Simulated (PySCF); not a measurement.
# 2-chloro-2-methylbutane: NMR shifts at several levels of theory

Computed with PySCF 2.14.0, with density-fitted response routines of our own, on a single molecule in the gas phase. Atoms count from 0, in the outputs and in this text.

**1. Starting geometry**

17 atoms, charge 0, multiplicity 1; geometry from: MMFF94s.

Bonds of the start (Å): C0–C1 1.52, C1–C2 1.54, C2–C3 1.53, C2–C4 1.53, C2–Cl5 1.80, C0–H6 1.10, C0–H7 1.09, C0–H8 1.09, C1–H9 1.10, C1–H10 1.10, C3–H11 1.10, C3–H12 1.10, C3–H13 1.10, C4–H14 1.10, C4–H15 1.10, C4–H16 1.10.

**2. Geometry optimisation at PBE0-D3(BJ)/def2-SVP**

What the job is given:

```
{"job": {"xc": "PBE0", "basis": "def2-SVP", "d3": "d3bj", "grid": 1, "kind": "geom"}, "charge": 0, "multiplicity": 1}
C      2.007320    -0.531920     0.168286
C      0.927795     0.468385    -0.231006
C     -0.489112     0.183876     0.314914
C     -1.455953     1.258505    -0.200255
C     -1.000762    -1.200928    -0.094181
Cl    -0.482109     0.274457     2.113712
H      2.971848    -0.218931    -0.245530
H      2.121110    -0.599142     1.253756
H      1.793680    -1.530761    -0.222798
H      1.250173     1.467421     0.091026
H      0.889802     0.500848    -1.327837
H     -1.514299     1.240763    -1.294565
H     -2.470376     1.105416     0.185885
H     -1.133874     2.263048     0.097415
H     -0.400358    -2.006456     0.341701
H     -0.979097    -1.319298    -1.183351
H     -2.035787    -1.355281     0.232827
```

Run with:

```bash
$ OMP_NUM_THREADS=1 python probes_run.py task.json out
```

The driver reads the jobs from task.json and runs them one after another.

Q: Estimate the wall time and peak memory of this first job on 1 thread of AMD EPYC 7B13, shared host.

About 55 s, with a peak of 0.68 GiB.
